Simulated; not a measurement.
Starting geometry of a relaxation: [hydrogen peroxide]+ (intended: bonds O1–O2, O1–H3, O2–H4), torsions set: H3-O1-O2-H4 = 60 deg.

```xyz
4

O     -0.4729    -0.1967     0.6402
O      0.7977    -0.1894     0.0040
H     -1.0764    -0.2281    -0.1138
H      0.7516     0.6143    -0.5304
```
Charge +1, spin multiplicity 2.

**Question.** Where does a relaxation with frozen-core CCSD(T)/def2-TZVP, unrestricted as run take it?

**Answer.** After 7 energy evaluations the energy has fallen by 16.5 kcal/mol and the intended bonds are there. The end point (C2v): minimum. The set torsions now read 0°.

Final geometry:
Distances (Å): O1–O2 1.314, O1–H3 0.998, O2–H4 0.998; angles (°): O2–O1–H3 110.6, O1–O2–H4 110.6.

Another start of this set ends 8.87 kcal/mol lower at this level (same bonds; that end against this one: another conformation, H–O–O–H torsions 180° against 0°; C2h). At the end point <S²> of the reference = 0.77. Bonds are judged by distance (1.2 times the sum of covalent radii, 1.32 for bridging hydrogen, 1.5 where pieces are held stiffly; atoms across a flat four-ring of two O, N, S or halogen bridges, and doubly bridged s-block atoms, are not joined).
